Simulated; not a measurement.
The lattice constant of one crystal, rock-salt MoN, relaxed in two settings of its primitive cell.

Cell A: MoN (rock salt, Fm-3m), 2 atoms in the cell; this is a structure built by hand that this text hasn't matched to a measured one; metallic (partly filled levels) with PBE; spin state with PBE: run without spin, k-point mesh 14×14×14 on the run's own vectors.
```yaml
crystal:
  lattice:
    - [0.00000, 2.16796, 2.16796]
    - [2.16796, 0.00000, 2.16796]
    - [2.16796, 2.16796, 0.00000]
  atoms:
    - { symbol: Mo, position: [0.50000, 0.50000, 0.50000] }
    - { symbol: N, position: [0.00000, 0.00000, 0.00000] }
```

Cell B: MoN (rock salt, Fm-3m), 2 atoms in the cell; this is a structure built by hand that this text hasn't matched to a measured one; metallic (partly filled levels) with PBE; spin state with PBE: run without spin, k-point mesh 16×16×16 on the run's own vectors.
```
MoN
1.0
    3.06545     0.00000     0.00000
    0.00000     3.06545     0.00000
   -1.53273    -1.53273     2.16761
Mo N
1 1
Direct
  0.50000   0.50000   0.00000
  0.00000   0.00000   0.00000
```

Computed with an electronic-structure code (plane waves, PAW), its PAW set soft_1. Each column's cells are at rest at that level. No structure search was made; lower ones may exist. The d electrons get no Hubbard U. The meshes named are those of the closing points. Distinct lengths of the conventional cell; for sheets those of the run's cell.

Values (Å):

| cell | PBE |
|---|---|
| A | 4.336 |
| B | 4.335 |

A and B are the same crystal described by different primitive vectors, so their lattice constants should agree. The 0.001 Å between them is numerical (the k-point meshes differ), not a difference in structure.

The program is a code for electronic structure.
